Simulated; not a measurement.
The input, for the program:

```yaml
crystal:
  periodic: [false, false, false]
  atoms:
    - {symbol: O, position_ang: [0.000000, -0.144299, 1.624079]}
    - {symbol: N, position_ang: [0.000000, 0.380867, 0.555568]}
    - {symbol: Si, position_ang: [0.000000, -0.153981, -1.144069]}
    - {symbol: H, position_ang: [0.000000, 1.288393, -1.621334]}
basis:
  gaussian: {orbitals: def2-mTZVP}
magnetization: {spin_polarized: false}
correlation: {method: mp2, electrons: all}
output: {forces: true}
```

```sh
$ dft run in.yaml --threads 1 --pin off --events-out ev --progress --plain --max-ram 2393MiB
```

Log:

```
585 factors; integrals over basis functions are off by at most 9.0e-4 eV
mean field evaluation 1: about -11389.9082 eV, gradient 3.0e1 eV
mean field evaluation 2: about -11389.9130 eV, gradient 3.0e1 eV
mean field evaluation 4: about -11392.9160 eV, gradient 4.3e0 eV
mean field evaluation 8: about -11393.3765 eV, gradient 3.5e-1 eV
mean field evaluation 16: about -11392.8450 eV, gradient 2.3e0 eV
mean field evaluation 32: about -11393.3712 eV, gradient 2.7e-1 eV
mean field evaluation 64: about -11389.6484 eV, gradient 1.7e1 eV
mean field -11393.37722594 eV, -418.6988903450 hartree, gradient 3.7e-6 eV, S^2 0.000000; 7 other end points of the search recorded, 0 dependent functions left out; unrestricted orbitals would lower it
mean field evaluation 96: about -11394.5383 eV, gradient 3.7e-1 eV
unrestricted determinant -11394.54439793 eV, -418.7417831245 hartree, S^2 1.2724
reference -11393.37722594 eV, -418.6988903450 hartree; 15, 15 occupied and 53, 53 virtual orbitals, 585 factors
second order -14.38869462 eV of doubles, -0.00000000 eV of singles
the calculation of the forces begins
Total energy: -11407.76592056 eV, -419.2276651193 hartree
Atom 0 at     0.000000    -0.144299     1.624079 Å, force    -0.000000     0.666228     1.909274 eV/Å
Atom 1 at     0.000000     0.380867     0.555568 Å, force     0.000000    -2.109911    -2.891510 eV/Å
Atom 2 at     0.000000    -0.153981    -1.144069 Å, force     0.000000     1.611755     1.074874 eV/Å
Atom 3 at     0.000000     1.288393    -1.621334 Å, force    -0.000000    -0.168072    -0.092638 eV/Å
Dipole moment:    -0.000000    -0.030041    -0.202234 e Å
```

Forces (eV/Å):
```
O    0.000  0.666  1.909
N    0.000 -2.110 -2.892
Si   0.000  1.612  1.075
H    0.000 -0.168 -0.093
```

Ran on 1 thread of Arm Neoverse V2, shared host: 2.7 s wall, 0.07 GiB peak host memory.
